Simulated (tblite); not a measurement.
**One shape, several levels: C5H10 (SMILES C/C=C\CC)**

Wanted: a comparison of 3 runs (GFN2-xTB, GFN1-xTB, IPEA1-xTB) of C5H10. 

The calculation is run with tblite 0.8.0.

6 further runs of the same task are left out: 2 that didn't finish, 4 set aside as unsound or not needed.

### 1 The molecule

C5H10 has 15 atoms, charge 0, and is taken as a singlet. As SMILES, `C/C=C\CC`. The shape is that of a GFN2-xTB optimisation. This is one conformer, not always the lowest.

Bond lengths: C1–C2 1.499 Å, C2–C3 1.324 Å, C3–C4 1.497 Å, C4–C5 1.529 Å, C1–H6 1.087 Å, C1–H7 1.090 Å, C1–H8 1.089 Å, C2–H9 1.082 Å, C3–H10 1.083 Å, C4–H11 1.090 Å, C4–H12 1.094 Å, C5–H13 1.088 Å, C5–H14 1.088 Å, C5–H15 1.088 Å. Some angles: C1–C2–C3 125.6°, C2–C3–C4 126.3°, C3–C4–C5 110.9°, C1–C2–H9 115.6°, C3–C2–H9 118.8°, C2–C1–H6 110.6°, C2–C1–H7 110.6°, C2–C1–H8 111.1°, C2–C3–H10 119.2°, C4–C3–H10 114.5°.

### 2 A calculation of the kind “dissociation” at GFN2-xTB (run 1)

Contents of molecule.sdf:

```

     RDKit          3D

 15 14  0  0  0  0  0  0  0  0999 V2000
   -1.1182    0.2648    1.8153 C   0  0  0  0  0  0  0  0  0  0  0  0
    0.3146    0.4843    1.4314 C   0  0  0  0  0  0  0  0  0  0  0  0
    0.8917    0.0482    0.3224 C   0  0  0  0  0  0  0  0  0  0  0  0
    0.2326   -0.7329   -0.7716 C   0  0  0  0  0  0  0  0  0  0  0  0
    0.3276    0.0086   -2.1052 C   0  0  0  0  0  0  0  0  0  0  0  0
   -1.2912    0.5794    2.8409 H   0  0  0  0  0  0  0  0  0  0  0  0
   -1.7810    0.8389    1.1671 H   0  0  0  0  0  0  0  0  0  0  0  0
   -1.3917   -0.7853    1.7275 H   0  0  0  0  0  0  0  0  0  0  0  0
    0.9043    1.0558    2.1358 H   0  0  0  0  0  0  0  0  0  0  0  0
    1.9368    0.2719    0.1476 H   0  0  0  0  0  0  0  0  0  0  0  0
   -0.8146   -0.9171   -0.5334 H   0  0  0  0  0  0  0  0  0  0  0  0
    0.7346   -1.7001   -0.8694 H   0  0  0  0  0  0  0  0  0  0  0  0
    1.3682    0.1808   -2.3733 H   0  0  0  0  0  0  0  0  0  0  0  0
   -0.1417   -0.5700   -2.8978 H   0  0  0  0  0  0  0  0  0  0  0  0
   -0.1721    0.9728   -2.0374 H   0  0  0  0  0  0  0  0  0  0  0  0
  2  1  1  0
  3  2  2  0
  4  3  1  0
  5  4  1  0
  6  1  1  0
  7  1  1  0
  8  1  1  0
  9  2  1  0
 10  3  1  0
 11  4  1  0
 12  4  1  0
 13  5  1  0
 14  5  1  0
 15  5  1  0
M  END
$$$$
```

Contents of xtb_job.py:

```python
import json
import numpy as np
from tblite.interface import Calculator
from rdkit import Chem

mol = Chem.MolFromMolFile("molecule.sdf", removeHs=False, sanitize=False)
symbols = [a.GetSymbol() for a in mol.GetAtoms()]
numbers = np.array([a.GetAtomicNum() for a in mol.GetAtoms()])
positions = mol.GetConformer().GetPositions() / 0.5291772

def run(atoms, charge, uhf):
    tb = Calculator("GFN2-xTB", numbers[atoms], positions[atoms], charge=charge, uhf=uhf)
    tb.set("verbosity", 0)
    tb.add("spin-polarization", 1.0)
    return tb.singlepoint()

result = run(list(range(len(numbers))), 0, 0)
a, b = [0, 1, 2, 5, 6, 7, 8, 9], [3, 4, 10, 11, 12, 13, 14]  # atoms on either side of the bond
channels = [[0, 1, 0, 1], [1, 0, -1, 0], [-1, 0, 1, 0]]  # charge and unpaired electrons of a, then of b
print(f"whole molecule: E = {result.get('energy'):.8f} Eh")
print("fragment a:", " ".join(symbols[i] for i in a), "  fragment b:", " ".join(symbols[i] for i in b))
de = []
for qa, na, qb, nb in channels:
    ea, eb = run(a, qa, na).get("energy"), run(b, qb, nb).get("energy")
    de.append(float(ea + eb - result.get("energy")))
    print(f"a({qa:+d}, {na}) + b({qb:+d}, {nb}): E(a) = {ea:.6f}, E(b) = {eb:.6f} Eh, snapping energy {de[-1] * 27.211386:.3f} eV")
out = {k: np.asarray(result.get(k)).tolist() for k in ("energy", "gradient", "charges", "dipole", "orbital-energies", "orbital-occupations")}
out.update(symbols=symbols, positions=(positions * 0.529177210903).tolist(), snap=de)
json.dump(out, open("results.json", "w"))
```

Launch:

```
$ python xtb_job.py
```

What it wrote:

```text
whole molecule: E = -15.77341037 Eh
fragment a: C C C H H H H H   fragment b: C C H H H H H
a(+0, 1) + b(+0, 1): E(a) = -8.835402, E(b) = -6.734303 Eh, snapping energy 5.543 eV
a(+1, 0) + b(-1, 0): E(a) = -8.337114, E(b) = -6.884624 Eh, snapping energy 15.012 eV
a(-1, 0) + b(+1, 0): E(a) = -8.997704, E(b) = -6.230317 Eh, snapping energy 14.841 eV
```

Wall time 0.76 s (1 thread of Intel Xeon at 2.50GHz (Skylake/Cascade Lake), shared host); peak memory 0.068 GiB.

### 3 A calculation of the kind “dissociation” at GFN1-xTB (run 2)

molecule.sdf is that of step 2.

Contents of xtb_job.py:

```python
"""GFN1-xTB bond snapping energies"""
import json
import numpy as np
from tblite.interface import Calculator
from rdkit import Chem

mol = Chem.MolFromMolFile("molecule.sdf", removeHs=False, sanitize=False)
symbols = [a.GetSymbol() for a in mol.GetAtoms()]
numbers = np.array([a.GetAtomicNum() for a in mol.GetAtoms()])
positions = mol.GetConformer().GetPositions() / 0.52917721

def run(atoms, charge, uhf):
    xtb = Calculator("GFN1-xTB", numbers[atoms], positions[atoms], charge=charge, uhf=uhf)
    xtb.set("verbosity", 0)
    xtb.add("spin-polarization", 1.0)
    return xtb.singlepoint()

wfn = run(list(range(len(numbers))), 0, 0)
a, b = [0, 1, 2, 3, 4, 5, 7, 8, 9, 10, 11, 12, 13, 14], [6]  # atoms on either side of the bond
channels = [[0, 1, 0, 1], [1, 0, -1, 0]]  # charge and unpaired electrons of a, then of b
print(f"whole molecule: E = {wfn.get('energy'):.8f} Eh")
print("fragment a:", " ".join(symbols[i] for i in a), "  fragment b:", " ".join(symbols[i] for i in b))
de = []
for qa, na, qb, nb in channels:
    ea, eb = run(a, qa, na).get("energy"), run(b, qb, nb).get("energy")
    de.append(float(ea + eb - wfn.get("energy")))
    print(f"a({qa:+d}, {na}) + b({qb:+d}, {nb}): E(a) = {ea:.6f}, E(b) = {eb:.6f} Eh, snapping energy {de[-1] * 627.5095:.3f} kcal/mol")
out = {k: np.asarray(wfn.get(k)).tolist() for k in ("energy", "gradient", "charges", "dipole", "orbital-energies", "orbital-occupations")}
out.update(symbols=symbols, positions=(positions * 0.529177210903).tolist(), snap=de)
json.dump(out, open("results.json", "w"))
```

Launch:

```
$ python xtb_job.py
```

What it wrote:

```text
whole molecule: E = -15.94547098 Eh
fragment a: C C C C C H H H H H H H H H   fragment b: H
a(+0, 1) + b(+0, 1): E(a) = -15.328576, E(b) = -0.437242 Eh, snapping energy 112.734 kcal/mol
a(+1, 0) + b(-1, 0): E(a) = -14.828656, E(b) = -0.567809 Eh, snapping energy 344.506 kcal/mol
```

Run time: 0.77 s. Hardware: 1 thread of Intel Xeon at 2.50GHz (Skylake/Cascade Lake), shared host; peak memory 0.069 GiB.

### 4 A calculation of the kind “dissociation” at IPEA1-xTB (run 3)

Contents of run.py:

```python
import json
import numpy as np
from tblite.interface import Calculator

symbols = ["C", "C", "C", "C", "C", "H", "H", "H", "H", "H", "H", "H", "H", "H", "H"]
numbers = np.array([6, 6, 6, 6, 6, 1, 1, 1, 1, 1, 1, 1, 1, 1, 1])
positions = np.array([  # bohr
    [-2.113073, 0.500437, 3.430344],
    [0.594602, 0.915232, 2.704878],
    [1.685069, 0.091066, 0.609229],
    [0.439494, -1.384980, -1.458075],
    [0.619112, 0.016233, -3.978176],
    [-2.439958, 1.094832, 5.368447],
    [-3.365602, 1.585310, 2.205480],
    [-2.629894, -1.484040, 3.264540],
    [1.708842, 1.995135, 4.036153],
    [3.659946, 0.513817, 0.278980],
    [-1.539276, -1.733125, -1.007904],
    [1.388193, -3.212648, -1.642833],
    [2.585485, 0.341587, -4.484925],
    [-0.267718, -1.077201, -5.475973],
    [-0.325203, 1.838363, -3.850147],
])

def run(atoms, charge, uhf):
    calculator = Calculator("IPEA1-xTB", numbers[atoms], positions[atoms], charge=charge, uhf=uhf)
    calculator.set("verbosity", 0)
    return calculator.singlepoint()

result = run(list(range(len(numbers))), 0, 0)
a, b = [0, 1, 2, 3, 4, 6, 7, 8, 9, 10, 11, 12, 13, 14], [5]  # atoms on either side of the bond
channels = [[0, 1, 0, 1], [1, 0, -1, 0]]  # charge and unpaired electrons of a, then of b
print(f"whole molecule: E = {result.get('energy'):.8f} Eh")
print("fragment a:", " ".join(symbols[i] for i in a), "  fragment b:", " ".join(symbols[i] for i in b))
de = []
for qa, na, qb, nb in channels:
    ea, eb = run(a, qa, na).get("energy"), run(b, qb, nb).get("energy")
    de.append(float(ea + eb - result.get("energy")))
    print(f"a({qa:+d}, {na}) + b({qb:+d}, {nb}): E(a) = {ea:.6f}, E(b) = {eb:.6f} Eh, snapping energy {de[-1] * 2625.4996:.3f} kJ/mol")
out = {k: np.asarray(result.get(k)).tolist() for k in ("energy", "gradient", "charges", "dipole", "orbital-energies", "orbital-occupations")}
out.update(symbols=symbols, positions=(positions * 0.529177210903).tolist(), snap=de)
json.dump(out, open("results.json", "w"))
```

Launch:

```
$ python run.py
```

What it wrote:

```text
whole molecule: E = -17.69048606 Eh
fragment a: C C C C C H H H H H H H H H   fragment b: H
a(+0, 1) + b(+0, 1): E(a) = -16.988068, E(b) = -0.386674 Eh, snapping energy 828.985 kJ/mol
a(+1, 0) + b(-1, 0): E(a) = -16.510170, E(b) = -0.620929 Eh, snapping energy 1468.671 kJ/mol
```

It took 0.57 s on 1 thread of Intel Xeon at 2.50GHz (Skylake/Cascade Lake), shared host; peak memory 0.068 GiB.

### 5 The series

| run | level | spin polarization | energy (Eh) | dipole moment (D) | HOMO energy (eV) | LUMO energy (eV) | wall time |
| --- | --- | --- | --- | --- | --- | --- | --- |
| 1 | GFN2-xTB | 1 | -15.773410 | 0.38 | -10.40 | -5.21 | 0.76 s |
| 2 | GFN1-xTB | 1 | -15.945471 | 0.28 | -11.46 | -6.30 | 0.77 s |
| 3 | IPEA1-xTB | – | -17.690486 | 0.31 | -11.26 | -5.71 | 0.57 s |

### 6 Results

```
                       quantity         value
            run 3: total energy  -17.69049 Eh
           run 3: dipole moment        0.31 D
             run 3: HOMO energy     -11.26 eV
             run 3: LUMO energy      -5.71 eV
           run 3: HOMO–LUMO gap       5.56 eV
run 3: largest force on an atom    0.244 eV/Å
```

The dipole moment (its size) runs from 0.28 D (GFN1-xTB) to 0.38 D (GFN2-xTB). The HOMO–LUMO gap runs from 5.16 eV (GFN1-xTB) to 5.56 eV (IPEA1-xTB). Force-field and semi-empirical energies have zeros of their own, so their totals don't compare. All runs together took 2.1 s, the longest 0.77 s.
